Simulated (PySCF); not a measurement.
Methyl propanoate, C4H8O2.
SMILES with atom numbers: `[CH3:1][CH2:2][C:3](=[O:4])[O:5][CH3:6]` (hydrogens: H7, H8, H9 on C1; H10, H11 on C2; H12, H13, H14 on C6)

The same species was optimised twice, with GFN2-xTB and with PBE0-D3(BJ)/def2-SVP (PySCF), and the same property calculations (PySCF, gas phase) were run on both structures.

```csv
coordinate,GFN2-xTB,PBE0-D3(BJ)/def2-SVP,change
C1–C2 (Å),1.522,1.515,-0.007
C2–C3 (Å),1.512,1.506,-0.006
O5–C6 (Å),1.421,1.416,-0.005
C3–O5 (Å),1.343,1.340,-0.003
C3=O4 (Å),1.201,1.203,+0.002
C1–C2–C3 (°),111.9,113.0,+1.1
C2–C3–O5 (°),110.5,111.2,+0.7
C2–C3–O4 (°),126.1,125.6,-0.5
O4–C3–O5 (°),123.4,123.2,-0.2
C3–O5–C6 (°),116.1,115.9,-0.2
C1–C2–C3–O4 (°),0,-4,-4
C2–C3–O5–C6 (°),180,179,-1
```

Rotational constants: A = 9591, B = 2163, C = 1825 MHz (GFN2-xTB) against A = 9612, B = 2161, C = 1825 MHz (PBE0-D3(BJ)/def2-SVP). Atoms that the bonding makes alike are paired by their places after alignment.

On the GFN2-xTB structure: HOMO (eV) -7.97 [PBE0/pcSseg-1]; LUMO (eV) 0.48 [PBE0/pcSseg-1]; dipole (D) 1.75 [PBE0/pcSseg-1]; GIAO shielding of C1 (ppm) 176.3 [PBE0/pcSseg-1]; GIAO shielding of C2 (ppm) 156.7 [PBE0/pcSseg-1]; GIAO shielding of C3 (ppm) 5.7 [PBE0/pcSseg-1]; GIAO shielding of O4 (ppm) -102.5 [PBE0/pcSseg-1]; GIAO shielding of O5 (ppm) 149.0 [PBE0/pcSseg-1]; GIAO shielding of C6 (ppm) 133.3 [PBE0/pcSseg-1].

Question: What do these properties become on the PBE0-D3(BJ)/def2-SVP structure?

Answer: 
```
                                    property          level  on GFN2-xTB  on PBE0-D3(BJ)/def2-SVP  change
                                   HOMO (eV)  PBE0/pcSseg-1        -7.97                    -7.96   +0.01
                                   LUMO (eV)  PBE0/pcSseg-1         0.48                     0.46   -0.02
                                  dipole (D)  PBE0/pcSseg-1         1.75                     1.76   +0.01
energy, GFN2-xTB geometry as zero (kcal/mol)  PBE0/pcSseg-1          0.0                     -0.1    -0.1
                  GIAO shielding of C1 (ppm)  PBE0/pcSseg-1        176.3                    174.8    -1.5
                  GIAO shielding of C2 (ppm)  PBE0/pcSseg-1        156.7                    156.1    -0.6
                  GIAO shielding of C3 (ppm)  PBE0/pcSseg-1          5.7                      5.5    -0.2
                  GIAO shielding of O4 (ppm)  PBE0/pcSseg-1       -102.5                   -105.3    -2.8
                  GIAO shielding of O5 (ppm)  PBE0/pcSseg-1        149.0                    150.4    +1.4
                  GIAO shielding of C6 (ppm)  PBE0/pcSseg-1        133.3                    132.7    -0.6
```

The heavy atoms differ by 0.022 Å rms after alignment. Among bonds between heavy atoms C1–C2 and C2–C3 change most and about equally (-0.007 to -0.006 Å). Changes are differences of the printed values. Neither structure is proved a minimum here.

The values belong to the conformer `[CH3:1][CH2:2][C:3](=[O:4])[O:5][CH3:6]`: C1–C2–C3–O4 -4°, C2–C3–O5–C6 179°.

Wall times with 14 atoms in the input: PBE0/pcSseg-1 NMR shielding (2 runs), 11 s each; PBE0-D3(BJ)/def2-SVP geometry optimisation, 41 s. They ran on one thread (processor not recorded). Each time covers all that its run computed.
